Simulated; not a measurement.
Someone proposes this structure and relaxes it. Isobutane (intended: SMILES CC(C)C), all coordinates scaled by 0.88.

```xyz
14

C     -0.0238     1.1970    -0.4392
C      0.0263     0.1091     0.3470
C      1.1063    -0.6342     0.0529
C     -1.0951    -0.6170     0.2145
H      0.7696     1.7235    -0.3399
H     -0.1011     0.9398    -1.3589
H     -0.7779     1.7421    -0.2144
H      0.0967     0.3988     1.2648
H      1.9091    -0.1264     0.1727
H      1.0696    -0.9298    -0.8576
H      1.1502    -1.4052     0.6185
H     -1.0743    -1.3813     0.7905
H     -1.8653    -0.0934     0.4375
H     -1.1903    -0.9231    -0.6884
```
Charge 0, spin multiplicity 1.

The numbers are results of B3LYP (VWN5)-D3(BJ)/def2-TZVP, restricted, not measurements.

After 6 energy evaluations the energy has fallen by 6.26 eV and the intended bonds are there. The end point (C3v): minimum.

Final geometry:
Bond lengths (Å): C1–C2 1.529, C1–H5 1.092, C1–H6 1.094, C1–H7 1.092, C2–C3 1.529, C2–C4 1.529, C2–H8 1.096, C3–H9 1.092, C3–H10 1.094, C3–H11 1.092, C4–H12 1.092, C4–H13 1.092, C4–H14 1.094; angles (°): C2–C1–H5 111.3, C2–C1–H6 110.6, C2–C1–H7 111.3, H5–C1–H6 107.7, H5–C1–H7 107.9, H6–C1–H7 107.7, C1–C2–C3 111.0, C1–C2–C4 111.0, C1–C2–H8 107.9, C3–C2–C4 111.0, C3–C2–H8 107.9, C4–C2–H8 107.9, C2–C3–H9 111.3, C2–C3–H10 110.6, C2–C3–H11 111.3, H9–C3–H10 107.7, H9–C3–H11 107.9, H10–C3–H11 107.7, C2–C4–H12 111.3, C2–C4–H13 111.3, C2–C4–H14 110.6, H12–C4–H13 107.9, H12–C4–H14 107.7, H13–C4–H14 107.7.

Bonds are judged by distance (1.2 times the sum of covalent radii, 1.32 for bridging hydrogen, 1.5 where pieces are held stiffly; atoms across a flat four-ring of two O, N, S or halogen bridges, and doubly bridged s-block atoms, are not joined).
